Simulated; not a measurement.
Input file:

```yaml
crystal:
  periodic: [false, false, false]
  atoms:
    - {symbol: Hf, position_ang: [-0.154959, -0.003937, 0.000485]}
    - {symbol: C, position_ang: [1.745968, 0.059962, 0.000747]}
    - {symbol: H, position_ang: [2.218765, -0.999609, -0.003030]}
    - {symbol: H, position_ang: [2.264785, 0.506383, 0.903967]}
    - {symbol: H, position_ang: [2.152176, 0.475862, -0.995753]}
basis:
  gaussian: {orbitals: def2-mTZVP, fitting: {mean_field: def2-universal-jkfit}}
total_charge: 1
correlation: {method: sc_nevpt2, electrons: outside_noble_gas, active_space: {window: {electrons: 40, orbitals: 30}}}
```

```sh
$ dft run in.yaml --threads 1 --pin off --events-out ev --progress --plain --max-ram 2393MiB
```

(1) One thing in this input was set wrong on purpose, beside settings that are merely unusual. What is the gravest fault, and what does the program do?

Answers

(1) Impossible active window. How the run ends: stopped by an error.
```
356 factors; integrals over basis functions are off by at most 4.1e-1 eV
mean field evaluation 1: about -2350.7899 eV, gradient 6.1e1 eV
mean field evaluation 2: about -2355.6016 eV, gradient 4.2e1 eV
mean field evaluation 4: about -2360.0930 eV, gradient 1.1e0 eV
mean field evaluation 8: about -2360.1056 eV, gradient 1.8e-6 eV
mean field evaluation 16: about -2360.0925 eV, gradient 1.1e0 eV
mean field -2360.10562625 eV, -86.7322820277 hartree, gradient 1.8e-6 eV, S^2 0.000000; 0 other end points of the search recorded, 0 dependent functions left out; unrestricted orbitals would lower it
reference -2360.10562625 eV, -86.7322820277 hartree; 10, 10 occupied and 54, 54 virtual orbitals, 356 factors
Error: 40 electrons in 30 orbitals form no window around the highest filled level of the reference
```

Cost: the run behind this (5 atoms in its input) lasted 0.3 s of wall time on one thread of Arm Neoverse V1. The host was shared, so the time is rough. The program was a development build.
